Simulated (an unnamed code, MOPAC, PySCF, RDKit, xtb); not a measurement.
Noncovalent pair: CH4 (SMILES C) (first 5 atoms) with CH4 (SMILES C); geometry from B3LYP-D3(BJ)/def2-TZVP, rigid monomers moved along the line of their centres of mass till C1···C6 is 3.31 Å.
(charge 0, multiplicity 1):
```xyz
10

C      0.0422    -0.1121     0.0652
H     -0.0644    -1.0933     0.5255
H      0.0789    -0.2194    -1.0181
H     -0.8074     0.5108     0.3411
H      0.9616     0.3540     0.4163
C     -0.0338     0.0897     3.3679
H     -0.2500     1.0531     2.9086
H     -0.7850    -0.6353     3.0579
H      0.9504    -0.2503     3.0487
H     -0.0503     0.1906     4.4522
```

Monomers are frozen at their geometry in the pair; levels with a basis set take the counterpoise correction. Rows marked so take none.

Correlated levels freeze the cores. Rows in 3-21G, 6-31G* carry no dispersion term and start afresh at each structure (6-31G* with six Cartesian d functions). The state that AM1 reach isn't checked.

Codes used: unnamed code (Gaussian basis) for Hartree–Fock, density functionals and correlated methods; MOPAC for AM1 (differences of heats of formation); PySCF for 3-21G rows, 6-31G* rows, the dispersion terms; RDKit for the force fields; xtb for the GFN methods. Values without a source in brackets are computed.

```
level                            interaction energy (kcal/mol)
-------------------------------  -----------------------------
MMFF94                                                    0.09
AM1                                                       0.18
GFN2-xTB                                                  0.13
HF/aug-cc-pVDZ                                            1.53
r2SCAN-D3(BJ)/def2-TZVPPD                                -0.14
B3LYP/3-21G (no counterpoise)                             0.80
B3LYP-D3(BJ)/def2-TZVPPD                                 -0.06
M06-2X/6-31G* (no counterpoise)                     (withheld)
SCS-MP2/aug-cc-pVTZ                                 (withheld)
```

Complete the blanks.


- M06-2X/6-31G* (no counterpoise), interaction energy (kcal/mol): -0.57
- SCS-MP2/aug-cc-pVTZ, interaction energy (kcal/mol): 0.26

The unnamed code is an electronic-structure program.
